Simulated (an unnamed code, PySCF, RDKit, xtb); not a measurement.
**CH2PSi+: from the formula to a structure**

Given the formula CH2PSi+ (charge +1) and nothing else, which arrangement of the atoms is the most stable in the gas at 298.15 K, and what are its properties?

The funnel: GFN2-xTB relaxations, single points with a density functional, relaxations at r2SCAN-D4/def2-SVP, harmonic vibrations, and a last energy at a higher level. All values are calculated.

4 further runs of the same task are left out: 4 set aside as unsound or not needed.

**1. Candidates**

All bonding patterns within simple valence rules are listed by program: one Lewis structure each, at most two rings and one unusual centre or charged pair. O–O, O–halogen and N–halogen bonds and N–N–N chains are not drawn. That gives 20 candidates.

c048 C1=[Si]=[P@H+]1; c174 [C+]#[P@H][SiH]; c206 C1=[Si]=[P@@H+]1; c269 C=P#[Si+]; c278 [SiH2+]C#P; c332 [CH+]=[P@@H]=[Si]; c335 [CH+]=[P@H]=[Si] (triplet); c408 [CH+]=[Si]=P; c483 [C+]#[P@H][SiH] (triplet); c513 C1=[P+]=[SiH]1; c613 [CH+]=[P@@H]=[Si] (triplet); c697 [C+]#[P@@H][SiH]; c709 [C+]#[Si]P; c723 [Si+]#CP; c768 [C+]#[P@@H][SiH] (triplet); c793 C#P=[SiH+]; c816 [CH2+][Si]#P; c928 [C+]#P=[SiH2]; c941 [CH+]=[P@H]=[Si]; c955 [SiH+]=C=P.

Candidates are built by distance geometry, with a force field where one applies, in up to four conformers (letters a to d). 6 starts with atoms placed at random are added, to find patterns that the rules miss.

**2. First filter: tight binding**

All 26 starts are relaxed the same way. One of them, c165 (atoms placed at random), in full:

File start.xyz:

```xyz
5
c165
C     -1.412200    -0.596770    -0.413820
P     -1.391060     0.819250     0.904270
Si     0.861630    -0.107320     1.547660
H     -0.502660    -0.090340    -1.118490
H      0.184460    -0.936010     0.715300
```

On the command line:

```bash
$ xtb start.xyz --gfn 2 --opt --chrg 1
```

The program printed, cut to the lines that bear on the results:

```text
* xtb version 6.7.1
[...]
          :  # basis functions                  26          :
[...]
          :  # electrons                        14          :
[...]
          :  Hamiltonian                  GFN2-xTB          :
[...]
          :  net charge                          1          :
          :  unpaired electrons                  0          :
[...]
   *** convergence criteria satisfied after 20 iterations ***
[...]
   *** GEOMETRY OPTIMIZATION CONVERGED AFTER 27 ITERATIONS ***
[...]
   *** convergence criteria satisfied after 3 iterations ***
[...]
         ::                     SUMMARY                     ::
         :::::::::::::::::::::::::::::::::::::::::::::::::::::
         :: total energy              -6.881877005912 Eh    ::
         :: gradient norm              0.000650865031 Eh/a0 ::
         :: HOMO-LUMO gap              2.075937211271 eV    ::
         ::.................................................::
         :: SCC energy                -6.962237029842 Eh    ::
         :: -> isotropic ES            0.103638006743 Eh    ::
         :: -> anisotropic ES         -0.030385082237 Eh    ::
         :: -> anisotropic XC         -0.010011167869 Eh    ::
         :: -> dispersion             -0.002728031326 Eh    ::
         :: repulsion energy           0.080360023929 Eh    ::
         :: add. restraining           0.000000000000 Eh    ::
         :: total charge               1.000000000000 e     ::
         :::::::::::::::::::::::::::::::::::::::::::::::::::::
[...]
         7        2.0000           -0.5556528             -15.1201 (HOMO)
         8                         -0.4793635             -13.0441 (LUMO)
[...]
          | TOTAL ENERGY               -6.881877005912 Eh   |
          | GRADIENT NORM               0.000650865031 Eh/α |
          | HOMO-LUMO GAP               2.075937211271 eV   |
           -------------------------------------------------
[...]
```

**3. Distinct minima at GFN2-xTB**

26 of the 26 relaxations converged; 11 ended on a minimum already found. 15 distinct structures remain:

```tsv
label	start	SMILES after	spin	energy (kcal/mol)	note
c928a	drawn	[SiH2+]C#P	singlet	0.0	bonds changed
c269a	drawn	[CH2][P][Si] ‡	singlet	11.9	
c048a	drawn and random	[Si][CH][PH] ‡	singlet	13.9	bonds changed
c941a	drawn	[Si][CH][PH] ‡	singlet	13.9	bonds changed
c793a	drawn and random	C1=[P+]=[SiH]1	singlet	14.9	bonds changed
c916	random and drawn	[CH]1[SiH][P]1 ‡	singlet	23.4	
c955a	drawn	[SiH+]=C=P	singlet	29.0	
c816a	drawn	[CH2+][Si]#P	singlet	32.6	
c697a	drawn	[CH][P][SiH] ‡	singlet	37.6	bonds changed
c723a	drawn	[Si+]#CP	singlet	47.5	
c335a	drawn	[Si][CH][PH] ‡	triplet	58.3	bonds changed
c408a	drawn and random	[CH+]=[Si]=P	singlet	65.1	
c613a	drawn	[CH][PH][Si] ‡	triplet	80.4	
c709a	drawn	[C+]#[Si]P	singlet	103.7	
c768a	drawn	[C+]#[PH][SiH]	triplet	128.8
```

‡ marks the bonded skeleton alone, with all bonds drawn single: no Lewis structure was assigned that passes a check against the bond lengths.

GFN2-xTB has no spin polarisation, so it can't rank spin states and is rough for open shells.

**4. Second filter: single points**

A choice of the minima (the low ones first, few conformers of a pattern, up to a cap) and the lowest that fell apart get a single point at r2SCAN-D4/def2-SVP on the tight-binding geometry, and one at HF/STO-3G for comparison. The lowest singlets are also tried as triplets at the same geometry (label ending in t). The first, c928a:

File input.yaml:

```yaml
crystal:
  periodic: [false, false, false]
  atoms:
    - {symbol: C, position_ang: [-1.055270, 2.101836, -1.977780]}
    - {symbol: P, position_ang: [-2.205140, 2.559576, -2.952587]}
    - {symbol: Si, position_ang: [0.256928, 1.583506, -0.865478]}
    - {symbol: H, position_ang: [-0.038745, 0.709776, 0.256321]}
    - {symbol: H, position_ang: [1.622025, 2.029868, -1.080648]}
basis:
  gaussian:
    orbitals: def2-SVP
total_charge: 1
hamiltonian:
  xc: {name: r2SCAN}
  dispersion: d4
scf:
  lower_state_search: off
```

On the command line:

```bash
$ dft run input.yaml --threads 1 --pin off --max-ram 2610MiB --events-out events.jsonl --progress --plain --runs-dir runs
```

The program printed, cut to the lines that bear on the results:

```text
Warning: RAYON_NUM_THREADS=1 ignored (pool sized by the plan → 1); use --threads N
Functional definition: r2SCAN
  name "r2SCAN"
[...]
677 factors; their error is unknown
[...]
mean field -18217.26183739 eV, -669.4720244206 hartree, gradient 2.5e-6 eV, S^2 0.000000; 0 other end points of the search recorded, 0 dependent functions left out
reference -18217.26184597 eV, -669.4720247359 hartree; 18, 18 occupied and 42, 42 virtual orbitals, 677 factors
Total energy: -18217.28339359 eV, -669.4728165963 hartree
Checks for a lower state left out: stability, starts, cluster_reference, orbital_swaps, neighbouring_geometries, increment
```

It took 2.1 s on 1 thread of Arm Neoverse N1, shared host.

Relative energies in kcal/mol, each column from its lowest structure that stays in one piece:

```tsv
label	SMILES	spin	GFN2-xTB	HF/STO-3G	r2SCAN-D4/def2-SVP
c793a	C1=[P+]=[SiH]1	singlet	14.9	16.1	0.0
c928a	[SiH2+]C#P	singlet	0.0	11.2	2.9
c916	[CH]1[SiH][P]1 ‡	singlet	23.4	20.0	3.9
c048a	[Si][CH][PH] ‡	singlet	13.9	0.4	6.0
c941a	[Si][CH][PH] ‡	singlet	13.9	0.0	8.7
c269a	[CH2][P][Si] ‡	singlet	11.9	14.1	15.1
c955a	[SiH+]=C=P	singlet	29.0	84.1	50.7
c793at	C1=[P+]=[SiH]1	triplet	–	–	56.0
c928at	[SiH2+]C#P	triplet	–	–	57.2
```

‡ marks the bonded skeleton alone, with all bonds drawn single: no Lewis structure was assigned that passes a check against the bond lengths.

[end of part 1 of 3]
